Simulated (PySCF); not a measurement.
C₃H₆Cl (SMILES [CH2-]CCCl), charge -1, singlet, at the geometry of the source list; HF/6-31G run with PySCF.

The PySCF input:
```python
from pyscf import gto, scf

mol = gto.M(
    atom='''
C     0.049790   -0.684144    0.000000
C     1.522748   -0.286968    0.000000
C    -0.842839    0.541121    0.000000
H    -0.179108   -1.293917    0.879201
H    -0.179108   -1.293917   -0.879201
Cl   -2.575649    0.097943    0.000000
H     1.772043    0.305904   -0.884730
H     1.772043    0.305904    0.884730
H    -0.669958    1.154036    0.886460
H    -0.669958    1.154036   -0.886460
''',
    basis='6-31g',
    charge=-1,
    spin=0,
    verbose=4,
)

mf = scf.RHF(mol)
mf.kernel()
mf.analyze()
```

It wrote (shortened):

```
PySCF version 2.14.0

[INPUT] verbose = 4
[INPUT] num. atoms = 10
[INPUT] num. electrons = 42
[INPUT] charge = -1
[INPUT] spin (= nelec alpha-beta = 2S) = 0
[INPUT] symmetry False subgroup None
[INPUT] Mole.unit = angstrom
[INPUT] Symbol           X                Y                Z      unit          X                Y                Z       unit  Magmom
[...]
nuclear repulsion = 150.483161698838
number of shells = 34
number of NR pGTOs = 136
number of NR cGTOs = 52
basis = 6-31g
ecp = {}

******** <class 'pyscf.scf.hf.RHF'> ********
method = RHF
initial guess = minao
damping factor = 0
level_shift factor = 0
DIIS = <class 'pyscf.scf.diis.CDIIS'>
diis_start_cycle = 1
diis_space = 8
diis_damp = 0
SCF conv_tol = 1e-09
SCF conv_tol_grad = None
SCF max_cycles = 50
direct_scf = True
direct_scf_tol = 1e-13
Set gradient conv threshold to 3.16228e-05
Initial guess from minao.
init E= -576.894650366361
[...]
cycle= 1 E= -576.331738273879  delta_E= 0.563  |g|= 0.437  |ddm|= 2.78
[...]
cycle= 2 E= -576.381890920487  delta_E= -0.0502  |g|= 0.21  |ddm|= 0.989
[...]
cycle= 3 E= -576.395078724926  delta_E= -0.0132  |g|= 0.0412  |ddm|= 0.358
[...]
cycle= 4 E= -576.396032183529  delta_E= -0.000953  |g|= 0.0104  |ddm|= 0.133
[...]
cycle= 5 E= -576.396145090124  delta_E= -0.000113  |g|= 0.00475  |ddm|= 0.0591
[...]
cycle= 6 E= -576.396175885496  delta_E= -3.08e-05  |g|= 0.000984  |ddm|= 0.0428
[...]
cycle= 7 E= -576.396177317725  delta_E= -1.43e-06  |g|= 0.000248  |ddm|= 0.00961
[...]
cycle= 8 E= -576.396177375014  delta_E= -5.73e-08  |g|= 8.84e-05  |ddm|= 0.00161
[...]
cycle= 9 E= -576.396177382139  delta_E= -7.12e-09  |g|= 2.24e-05  |ddm|= 0.000574
[...]
cycle= 10 E= -576.396177382758  delta_E= -6.18e-10  |g|= 5.78e-06  |ddm|= 0.000197
[...]
Extra cycle  E= -576.396177382784  delta_E= -2.64e-11  |g|= 2.84e-06  |ddm|= 2.61e-05
converged SCF energy = -576.396177382784
**** SCF Summaries ****
Total Energy =                        -576.396177382783890
Nuclear Repulsion Energy =             150.483161698837904
One-electron Energy =                -1099.195042799395196
Two-electron Energy =                  372.315703717773488
Two-electron Coulomb Energy =          417.770098890119641
DFT Exchange-Correlation Energy =      -45.454395172346153
HOMO-LUMO gap [eV] =                    10.438820646843983
**** MO energy ****
[...]
 ** Mulliken pop on meta-lowdin orthogonal AOs  **
 ** Mulliken pop  **
 ** Mulliken atomic charges  **
charge of    0C =     -0.13981
charge of    1C =     -0.75288
charge of    2C =     -0.12438
charge of    3H =      0.05899
charge of    4H =      0.05899
charge of    5Cl =     -0.29016
charge of    6H =     -0.00792
charge of    7H =     -0.00792
charge of    8H =      0.10255
charge of    9H =      0.10255

WARN: System has nonzero charge -1; the dipole moment is origin-dependent.
Location of origin: [0. 0. 0.]

Dipole moment(X, Y, Z, Debye): -2.14943,  2.54997, -0.00000
```
